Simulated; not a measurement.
Species: C$_{3}$H$_{4}$, charge 0, singlet. C3H4 (propa-1,2-diene, SMILES C=C=C).
B3LYP-D3(BJ)/def2-TZVP minimum from the program:
```xyz
7

C      0.0000     0.0000     0.0000
C     -0.0052     0.0000     1.3001
C      0.0052     0.0000    -1.3001
H     -0.0108     0.9262     1.8632
H     -0.0040    -0.9263     1.8631
H      0.9337     0.0035    -1.8595
H     -0.9188    -0.0034    -1.8668
```

Total energies in hartree. UHF or UKS for unpaired electrons; spin-orbit terms are left out. Correlated methods leave the cores frozen. No relativity. Where a partner has so few electrons that a lower coupled-cluster level is exact, that level stands in.

```tsv
species	HF/cc-pVTZ	CCSD(T)/cc-pVTZ	HF/cc-pVQZ	CCSD(T)/cc-pVQZ	CCSD(T)/cc-pVDZ	CCSDT(Q)/cc-pVDZ
1: C3H4 (propa-1,2-diene, SMILES C=C=C)	-115.90585	-116.43320	-115.91336	-116.46652	-116.31406	-116.31602
2: C (triplet)	-37.69157	-37.78076	-37.69331	-37.78654	-37.76038	-37.76071
3: H (doublet)	-0.49981	-0.49981	-0.49995	-0.49995	-0.49928	-0.49928
```

**Question.** Work out the enthalpy of formation at 298 K (by atomisation, with harmonic B3LYP-D3(BJ) thermal terms and the atoms' measured values of the G2/97 table; no spin-orbit terms) in kcal/mol: take Hartree-Fock from cc-pVQZ, extrapolate the CCSD(T) correlation energy as X^-3 (X = 3, 4), and add CCSDT(Q) - CCSD(T) in cc-pVDZ. The further terms named in the bracket sum to +1.19385 hartree. 1 hartree = 627.51 kcal/mol.

**Answer.** 
Species 1: correlation (64·(-0.55316) - 27·(-0.52735))/37 = -0.57199; step -0.00196; E1 = -115.91336 + (-0.57199) + (-0.00196) = -116.48731
Species 2: correlation (64·(-0.09323) - 27·(-0.08919))/37 = -0.09618; step -0.00033; E2 = -37.69331 + (-0.09618) + (-0.00033) = -37.78982
Species 3: correlation (64·(0.00000) - 27·(0.00000))/37 = 0.00000; step +0.00000; E3 = -0.49995 + (0.00000) + (+0.00000) = -0.49995
+1·E1 -3·E2 -4·E3 +1.19385 = 0.07580 hartree = 47.6 kcal/mol. Measured: 45.4 kcal/mol, 190.2 kJ/mol (Active Thermochemical Tables 1.112 (ions: stationary electron), as tabulated in the package chemicals); atomic spin-orbit terms, which the calculations lack, would raise the computed values. The composite differs from it by +2.1 kcal/mol; core, relativistic and spin-orbit terms are not in it.
